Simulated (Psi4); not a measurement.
# HF/cc-pVQZ-F12 (density fitting, sweep point 3) run of S2F2 (SMILES FSSF)

Aim: the vertical ionisation energy of S2F2 at HF/cc-pVQZ-F12 (density fitting, sweep point 3), from 2 runs. 

The calculation is run with Psi4 1.11.

## 1. The structure to begin with

S2F2: 4 atoms, total charge 0, spin state singlet. As SMILES, `FSSF`. The shape is that of a PBE0-D4/def2-TZVP optimisation.

Bond lengths: F1–S2 1.631 Å, S2–S3 1.890 Å, S3–F4 1.631 Å. Angles: F1–S2–S3 108.6°, S2–S3–F4 108.6°.

## 2. A single-point energy at HF/cc-pVQZ-F12 (density fitting, sweep point 3)

calc.dat

```
memory 1600 MB

molecule {
  F     -1.783750    -0.199930    -0.621590
  S     -0.467670     0.764150    -0.632370
  S      1.044990    -0.276390    -0.184720
  F      1.206410    -0.287820     1.438680
  symmetry c1
}

set basis cc-pVQZ-F12
set reference rhf
set puream true
set scf_type df

e_tot = energy("scf")
```

The run is started by

```sh
$ psi4 -n 1 calc.dat calc.out
```

calc.out:

```text
[...]
  Running in c1 symmetry.
[...]
  Nuclear repulsion =  230.128319113788450
[...]
  Multiplicity = 1
[...]
  Nalpha       = 25
  Nbeta        = 25
[...]
    Number of basis functions: 366
[...]
   @DF-RHF iter   1:  -993.94530817708949   -3.11529e-01   1.32441e-03 DIIS/ADIIS
[...]
   @DF-RHF iter   8:  -994.03656503217758   -7.28540e-07   3.16753e-07 DIIS
[...]
    Orbital Energies [Eh]
    ---------------------
    Doubly Occupied:
       1A    -92.086248     2A    -92.086244     3A    -26.324433
       4A    -26.324432     5A     -9.079328     6A     -9.078915
       7A     -6.760243     8A     -6.759664     9A     -6.758736
      10A     -6.758223    11A     -6.757848    12A     -6.757841
      13A     -1.625881    14A     -1.622051    15A     -1.121480
      16A     -0.898949    17A     -0.748824    18A     -0.713455
      19A     -0.713139    20A     -0.694618    21A     -0.693701
      22A     -0.628646    23A     -0.509805    24A     -0.438959
      25A     -0.426981
[...]
  @DF-RHF Final Energy:  -994.03656503217758
   => Energetics <=
    Nuclear Repulsion Energy =            230.1283191137884501
    One-Electron Energy =               -1835.5922476853870648
    Two-Electron Energy =                 611.4273635394210942
    Total Energy =                       -994.0365650321775775
[...]
 Multipole Moments:
 ------------------------------------------------------------------------------------
     Multipole            Electronic (a.u.)      Nuclear  (a.u.)        Total (a.u.)
 ------------------------------------------------------------------------------------
 L = 1.  Multiply by 2.5417464519 to convert [e a0] to [Debye]
 Dipole X            :         -0.3632198            0.6946095            0.3313897
 Dipole Y            :         -0.3068739            0.5868381            0.2799642
 Dipole Z            :          0.5140842           -0.9830746           -0.4689903
 Magnitude           :                                                    0.6388670
[...]
```

Run time: 17 s. Hardware: 1 thread of Intel Xeon at 2.70GHz, shared host; peak memory 1.2 GiB.

## 3. The doublet cation

f2s2.inp

```
memory 1600 mb

molecule {
  1 2
  F     -1.783750    -0.199930    -0.621590
  S     -0.467670     0.764150    -0.632370
  S      1.044990    -0.276390    -0.184720
  F      1.206410    -0.287820     1.438680
  units angstrom
  symmetry c1
}

set {
  basis     cc-pVQZ-F12
  reference uhf
  puream    true
  scf_type  df
  maxiter   100
}

E = energy("scf")
print_variables()
```

The run is started by

```sh
$ psi4 -n 1 f2s2.inp f2s2.out
```

f2s2.out:

```text
[...]
  Running in c1 symmetry.
[...]
  Nuclear repulsion =  230.128319113788450
[...]
  Multiplicity = 2
[...]
  Nalpha       = 25
  Nbeta        = 24
[...]
    Number of basis functions: 366
[...]
   @DF-UHF iter   1:  -993.49803432638771    1.35745e-01   1.49348e-03 DIIS/ADIIS
[...]
   @DF-UHF iter  12:  -993.65421137272449   -3.92478e-07   4.57458e-07 DIIS
[...]
   @S^2 Observed:                8.462558284E-01
[...]
    Orbital Energies [Eh]
    ---------------------
    Alpha Occupied:
       1A    -92.400630     2A    -92.400622     3A    -26.589790
       4A    -26.589784     5A     -9.389543     6A     -9.389126
       7A     -7.078539     8A     -7.078385     9A     -7.067011
      10A     -7.066083    11A     -7.065088    12A     -7.065082
      13A     -1.884169    14A     -1.879481    15A     -1.422212
      16A     -1.184546    17A     -1.014062    18A     -0.974086
      19A     -0.973695    20A     -0.949237    21A     -0.945085
      22A     -0.902959    23A     -0.785409    24A     -0.750949
      25A     -0.730332
    Alpha Virtual:
[...]
  @DF-UHF Final Energy:  -993.65421137272449
   => Energetics <=
    Nuclear Repulsion Energy =            230.1283191137884501
    One-Electron Energy =               -1821.5940879120344107
    Two-Electron Energy =                 597.8115574255215279
    Total Energy =                       -993.6542113727244896
  UHF NO Occupations:
  HONO-2 :   23  A 1.9976494
  HONO-1 :   24  A 1.9587781
[...]
 Multipole Moments:
 ------------------------------------------------------------------------------------
     Multipole            Electronic (a.u.)      Nuclear  (a.u.)        Total (a.u.)
 ------------------------------------------------------------------------------------
 L = 1.  Multiply by 2.5417464519 to convert [e a0] to [Debye]
 Dipole X            :         -0.2029475            0.6946095            0.4916620
 Dipole Y            :         -0.1714938            0.5868381            0.4153443
 Dipole Z            :          0.2872827           -0.9830746           -0.6957919
 Magnitude           :                                                    0.9478232
[...]
```

It took 32 s on 1 thread of Intel Xeon at 2.70GHz, shared host; peak memory 1.2 GiB.

## 4. Outcome

Level: HF/cc-pVQZ-F12 (density fitting, sweep point 3).

```
                                          quantity          value
                        singlet S2F2: total energy  -994.03657 Eh
                       singlet S2F2: dipole moment         1.62 D
                         singlet S2F2: HOMO energy      -11.62 eV
                         singlet S2F2: LUMO energy        1.27 eV
                       singlet S2F2: HOMO–LUMO gap       12.89 eV
                      doublet cation: total energy  -993.65421 Eh
doublet cation: HOMO energy (highest over α and β)      -18.17 eV
 doublet cation: LUMO energy (lowest over α and β)       -9.25 eV
                              doublet cation: ⟨S²⟩          0.846
vertical ionisation energy (to the doublet cation)      10.404 eV
```

**Reading.** The vertical ionisation energy comes to 10.40 eV (240 kcal/mol). The negative HOMO energy of the first species, 11.62 eV, lies 1.21 eV above that difference.
